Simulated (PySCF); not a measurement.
# Nuclear quadrupole coupling in `NP1CC1`

Species: C₂H₆NP.
Z-matrix (Å and degrees, GFN2-xTB geometry), rows numbered from 1:
```
N 
P   1  1.7309
C   2  1.8435  1   97.26
C   3  1.5020  2   65.96  1    93.23
H   1  1.0157  2  110.82  3  -144.89
H   1  1.0155  2  110.78  3    96.29
H   3  1.0815  2  117.15  4   109.80
H   3  1.0808  2  115.96  4  -109.96
H   4  1.0808  2  115.83  3   110.16
H   4  1.0813  2  117.19  3  -109.85
```

Field gradients from the PBE0/pcSseg-1 density (PySCF, non-relativistic), principal values in atomic units, ordered |Vxx| ≤ |Vyy| ≤ |Vzz|:

```tsv
atom	Vxx	Vyy	Vzz
N1	0.4685	0.5178	-0.9863
```

Q: Find the asymmetry η = (Vxx − Vyy)/Vzz and the couplings χ = eQV/h (234.96 MHz × Q in barn × V in au), with Q(14N) = 0.02044 b.

A: 
```
atom                   environment  nucleus     η  χzz (MHz)  χxx (MHz)  χyy (MHz)
  N1  nitrogen bonded to P and 2 H      14N  0.05     -4.737      2.250      2.487
```

The tensor is traceless: Vxx + Vyy + Vzz = 0.

Q: What is Vzz at N1 in SI units (1 au = 9.71736 × 10²¹ V/m²)?

A: -0.9863 au = -9.584 × 10²¹ V/m².

Q: And the gradient at the other heavy atoms, for which no coupling is worked out here?

A: 
```
atom                     environment  Vzz (au)     η
  P2     three-coordinate phosphorus     1.140  0.41
  C3  sp3 carbon bound to phosphorus     0.159  0.43
  C4  sp3 carbon bound to phosphorus     0.159  0.43
```

Q: What couplings would deuterons (Q(2H) = 0.00286 b) have in place of the hydrogens, at this geometry?

A: 
| atom | bonded to | bond length (Å) | Vzz (au) | η | χzz (kHz) |
| --- | --- | --- | --- | --- | --- |
| H5 | N1 | 1.016 | 0.4010 | 0.15 | 269 |
| H6 | N1 | 1.016 | 0.4013 | 0.15 | 270 |
| H7 | C3 | 1.081 | 0.3307 | 0.07 | 222 |
| H8 | C3 | 1.081 | 0.3311 | 0.05 | 223 |
| H9 | C4 | 1.081 | 0.3311 | 0.05 | 222 |
| H10 | C4 | 1.081 | 0.3310 | 0.07 | 222 |

Isolated species at its GFN2-xTB geometry (one conformer only). GFN2-xTB bond lengths can be off by several hundredths of an ångström, more for odd bonds, and the gradients follow them. A larger basis could move these couplings by a tenth or more.

These values come from a run that also computed NMR shieldings. Hardware: x86-64 server, one thread, shared host. Cost: 3.7 s wall.
